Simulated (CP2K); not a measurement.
# C2H3FO2 (SMILES O=COCF) at PM6

Aim: the vertical electron affinity of C2H3FO2 at PM6, from 2 runs. 

The calculation is run with CP2K 2026.2.

3 further runs of the same task are left out: 1 that didn't finish, 2 set aside as unsound or not needed.

## (1) The structure to begin with

C2H3FO2 has 8 atoms, charge 0, and is taken as a singlet. As SMILES, `O=COCF`. Geometry: relaxed at PBE0-D4/def2-TZVP. This is one conformer, not always the lowest.

Bond lengths: O1–C2 1.196 Å, C2–O3 1.334 Å, O3–C4 1.414 Å, C4–F5 1.349 Å, C2–H6 1.098 Å, C4–H7 1.092 Å, C4–H8 1.092 Å. Angles: O1–C2–O3 125.2°, C2–O3–C4 115.0°, O3–C4–F5 105.8°, O1–C2–H6 125.4°, O3–C2–H6 109.4°, O3–C4–H7 110.1°, O3–C4–H8 110.1°, F5–C4–H7 109.7°, F5–C4–H8 109.7°, H7–C4–H8 111.4°.

## (2) Energy and forces at PM6

Input file molecule.inp:

```
&GLOBAL
   PROJECT molecule
   RUN_TYPE ENERGY_FORCE
   PRINT_LEVEL MEDIUM
&END GLOBAL
&FORCE_EVAL
   METHOD Quickstep
   &DFT
      &QS
         METHOD PM6
         EPS_DEFAULT 1.0E-10
         &SE
            &COULOMB
               CUTOFF [angstrom] 50
               RC_RANGE [angstrom] 0
            &END COULOMB
            &EXCHANGE
               CUTOFF [angstrom] 50
               RC_RANGE [angstrom] 0
            &END EXCHANGE
         &END SE
      &END QS
      # isolated system
      &POISSON
         PERIODIC NONE
         POISSON_SOLVER ANALYTIC
      &END POISSON
      &SCF
         SCF_GUESS ATOMIC
         EPS_SCF 1.0E-07
         MAX_SCF 80
         ADDED_MOS 2
         &DIAGONALIZATION
            ALGORITHM STANDARD
         &END DIAGONALIZATION
         &MIXING
            METHOD DIRECT_P_MIXING
            ALPHA 0.4
         &END MIXING
      &END SCF
      # extra output
      &PRINT
         &MOMENTS
            PERIODIC F
            REFERENCE COM
            MAX_MOMENT 1
         &END MOMENTS
         &MO ON
            ENERGIES T
            OCCUPATION_NUMBERS T
            NDIGITS 6
            &EACH
               QS_SCF 0
            &END EACH
            ADD_LAST NUMERIC
         &END MO
         &HIRSHFELD OFF
         &END HIRSHFELD
      &END PRINT
   &END DFT
   # atoms, cell and kinds
   &SUBSYS
      # vacuum box
      &CELL
         ABC 17.7 18.3 19.9
         PERIODIC NONE
      &END CELL
      &COORD
         UNIT bohr
         O      1.0608922    -1.3144935     2.9543978
         C      0.7099701     0.8035115     2.2500969
         O     -0.0784236     1.4560340    -0.0529123
         C     -0.5028561    -0.5860041    -1.7239971
         F     -1.2449516     0.4626050    -3.9260950
         H      0.9856811     2.5127688     3.3952709
         H      1.2470303    -1.6423610    -2.0102907
         H     -2.0031097    -1.7999641    -0.9915393
      &END COORD
      &TOPOLOGY
         &CENTER_COORDINATES
         &END CENTER_COORDINATES
      &END TOPOLOGY
   &END SUBSYS
   # extra output
   &PRINT
      &FORCES ON
      &END FORCES
   &END PRINT
&END FORCE_EVAL
```

The run is started by

```bash
$ OMP_NUM_THREADS=1 cp2k.psmp -i molecule.inp > molecule.out 2>&1
```

The program printed:

```text
CP2K| version string:                                       CP2K version 2026.2
[...]
 GLOBAL| Method name                                                        CP2K
[...]
 GLOBAL| Run type                                                   ENERGY_FORCE
[...]
                             - Atoms:                                          8
[...]
                             - Spherical basis functions:                     23
[...]
 Number of electrons:                                                         30
[...]
     1 P_Mix/Diag. 0.40E+00    0.0     0.68742957       -43.0065205779 -4.30E+01
[...]
    20 DIIS/Diag.  0.90E-07    0.0     0.00000007       -49.2342150644 -8.53E-14
  *** SCF run converged in    20 steps ***
  Core-core repulsion energy [eV]:                           2286.20792005257908
  Core Hamiltonian energy [eV]:                             -2229.23989521392423
  Two-electron integral energy [eV]:                        -2793.39829966479647
  Electronic energy [eV]:                                   -3625.93904504632201
  Total energy [eV]:                                        -1339.73112499374338
  Atomic reference energy [eV]:                              1334.13969833660576
  Heat of formation [kcal/mol]:                              -128.94137209147547
[...]
 SE_DIPOLE| Moment [Debye]         -0.02095877      -0.53222355      -0.21010636
 SE_DIPOLE| Derivative [a.u.]       0.00000000       0.00000000       0.00000000
 ENERGY| Total FORCE_EVAL ( QS ) energy [hartree]            -49.234215064403983
 FORCES| Atomic forces [hartree/bohr]
 FORCES|   Atom     x               y               z               |f|
 FORCES|      1  2.06319202E-03 -2.53004013E-02  1.86589271E-03   2.54528706E-02
 FORCES|      2  1.11525173E-02  2.09455608E-02  3.77377921E-02   4.45784265E-02
 FORCES|      3 -7.28919820E-03  2.46449847E-02 -1.80788979E-02   3.14221933E-02
 FORCES|      4 -4.94257980E-03 -2.71025517E-02 -1.94254659E-02   3.37094368E-02
 FORCES|      5  5.89486456E-04  9.09871149E-03  3.14834069E-03   9.64604033E-03
 FORCES|      6 -1.50500211E-03  4.49569282E-03 -3.73368775E-03   6.03462588E-03
 FORCES|      7  8.58656349E-03 -3.05064219E-03 -3.50714947E-03   9.76399446E-03
 FORCES|      8 -8.65497914E-03 -3.73135452E-03  1.99317558E-03   9.63350504E-03
 FORCES| Sum     3.60822483E-16  2.22044605E-16  6.10622664E-16
 FORCES| Total atomic force                                       7.43207043E-16
[...]
```

Run time: 0.47 s. Hardware: 1 thread of Arm Neoverse N1, shared host; peak memory 0.14 GiB.

## (3) The doublet anion

Input file job.inp:

```
&GLOBAL
  PROJECT_NAME job
  RUN_TYPE ENERGY_FORCE
  PRINT_LEVEL MEDIUM
&END GLOBAL

&FORCE_EVAL
  METHOD Quickstep
  &DFT
    CHARGE -1
    MULTIPLICITY 2
    SPIN_POLARIZED T
    &QS
      METHOD PM6
      EPS_DEFAULT 1.0E-10
      &SE
        &COULOMB
          CUTOFF [angstrom] 50
          RC_RANGE [angstrom] 0
        &END COULOMB
        &EXCHANGE
          CUTOFF [angstrom] 50
          RC_RANGE [angstrom] 0
        &END EXCHANGE
      &END SE
    &END QS
    &POISSON
      PERIODIC NONE
      POISSON_SOLVER ANALYTIC
    &END POISSON
    &SCF
      SCF_GUESS ATOMIC
      EPS_SCF 1.0E-07
      MAX_SCF 150
      ADDED_MOS 8
      &DIAGONALIZATION
        ALGORITHM STANDARD
      &END DIAGONALIZATION
      &MIXING
        METHOD DIRECT_P_MIXING
        ALPHA 0.4
      &END MIXING
    &END SCF
    &PRINT
      &MOMENTS
        PERIODIC F
        REFERENCE COM
        MAX_MOMENT 1
      &END MOMENTS
      &MO ON
        ENERGIES T
        OCCUPATION_NUMBERS T
        NDIGITS 6
        &EACH
          QS_SCF 0
        &END EACH
        ADD_LAST NUMERIC
      &END MO
      &HIRSHFELD OFF
      &END HIRSHFELD
    &END PRINT
  &END DFT
  &SUBSYS
    &CELL
      ABC 17.7 18.3 19.9
      PERIODIC NONE
    &END CELL
    &COORD
      UNIT bohr
      O      1.0608922    -1.3144935     2.9543978
      C      0.7099701     0.8035115     2.2500969
      O     -0.0784236     1.4560340    -0.0529123
      C     -0.5028561    -0.5860041    -1.7239971
      F     -1.2449516     0.4626050    -3.9260950
      H      0.9856811     2.5127688     3.3952709
      H      1.2470303    -1.6423610    -2.0102907
      H     -2.0031097    -1.7999641    -0.9915393
    &END COORD
    &TOPOLOGY
      &CENTER_COORDINATES
      &END CENTER_COORDINATES
    &END TOPOLOGY
  &END SUBSYS
  &PRINT
    &FORCES ON
    &END FORCES
  &END PRINT
&END FORCE_EVAL
```

The run is started by

```bash
$ OMP_NUM_THREADS=1 cp2k.psmp job.inp > job.out
```

The program printed:

```text
CP2K| version string:                                       CP2K version 2026.2
[...]
 GLOBAL| Method name                                                        CP2K
[...]
 GLOBAL| Run type                                                   ENERGY_FORCE
[...]
 *** WARNING in qs_environment.F:2210 :: More added MOs requested than     ***
 *** available. The full set of unoccupied MOs will be used. Use           ***
 *** 'ADDED_MOS -1' to always use all available MOs and to get rid of this ***
[...]
                             - Atoms:                                          8
[...]
                             - Spherical basis functions:                     23
[...]
 Number of electrons:                                                         16
[...]
     1 P_Mix/Diag. 0.40E+00    0.0     0.40926650       -43.3433412682 -4.33E+01
[...]
    26 DIIS/Diag.  0.65E-07    0.0     0.00000007       -49.2442734510 -4.55E-13
  *** SCF run converged in    26 steps ***
  Core-core repulsion energy [eV]:                           2286.20792005257908
  Core Hamiltonian energy [eV]:                             -2278.61515240454673
  Two-electron integral energy [eV]:                        -2695.19519052224086
  Electronic energy [eV]:                                   -3626.21274766566648
  Total energy [eV]:                                        -1340.00482761308785
  Atomic reference energy [eV]:                              1334.13969833660576
  Heat of formation [kcal/mol]:                              -135.25310493666103
[...]
 SE_DIPOLE| Moment [Debye]          1.56936931      -0.23506852       4.78986142
 SE_DIPOLE| Derivative [a.u.]       0.00000000       0.00000000       0.00000000
 ENERGY| Total FORCE_EVAL ( QS ) energy [hartree]            -49.244273451025947
 FORCES| Atomic forces [hartree/bohr]
 FORCES|   Atom     x               y               z               |f|
 FORCES|      1  1.36218919E-02 -9.54686368E-02  2.48968708E-02   9.95975438E-02
 FORCES|      2  1.71239713E-02  7.98689583E-02  6.67045899E-02   1.05459865E-01
 FORCES|      3 -2.82303028E-02  2.74320797E-02 -8.16557380E-02   9.06483786E-02
 FORCES|      4  5.94432972E-03 -1.39479474E-02  1.68430883E-02   2.26620810E-02
 FORCES|      5 -3.79756129E-03  1.17342964E-02 -1.03269848E-02   1.60860747E-02
 FORCES|      6 -3.70088215E-03 -5.26699240E-03 -1.24581444E-02   1.40229490E-02
 FORCES|      7  6.56393367E-03 -1.91603431E-03 -4.20615169E-03   8.02795894E-03
 FORCES|      8 -7.52538046E-03 -2.43572351E-03  2.02469893E-04   7.91233810E-03
 FORCES| Sum     2.77555756E-16 -8.88178420E-16 -8.39606162E-16
 FORCES| Total atomic force                                       1.25333021E-15
[...]
```

It took 0.53 s on 1 thread of Arm Neoverse N1, shared host; peak memory 0.14 GiB.

## (4) What came out

At PM6:

| quantity | value |
| --- | --- |
| singlet C2H3FO2: total energy | -49.23422 Eh |
| singlet C2H3FO2: dipole moment | 0.57 D |
| singlet C2H3FO2: HOMO energy | -11.68 eV |
| singlet C2H3FO2: LUMO energy | 0.09 eV |
| singlet C2H3FO2: HOMO–LUMO gap | 11.76 eV |
| singlet C2H3FO2: heat of formation at this unrelaxed shape | -128.9 kcal/mol |
| singlet C2H3FO2: largest force on an atom | 2.292 eV/Å |
| doublet anion: total energy | -49.24427 Eh |
| doublet anion: HOMO energy (highest over α and β) | -0.62 eV |
| doublet anion: LUMO energy (lowest over α and β) | 7.16 eV |
| doublet anion: heat of formation at this unrelaxed shape | -135.3 kcal/mol |
| doublet anion: largest force on an atom | 5.423 eV/Å |
| vertical electron affinity (to the doublet anion) | 0.274 eV |

**Reading.** At fixed nuclei the extra electron is bound by 0.27 eV (26.4 kJ/mol). The largest force (singlet C2H3FO2) is 2.29 eV/Å: the shape isn't a stationary point for this species at this level. A minimal valence basis can't be trusted even for the sign of an electron affinity.
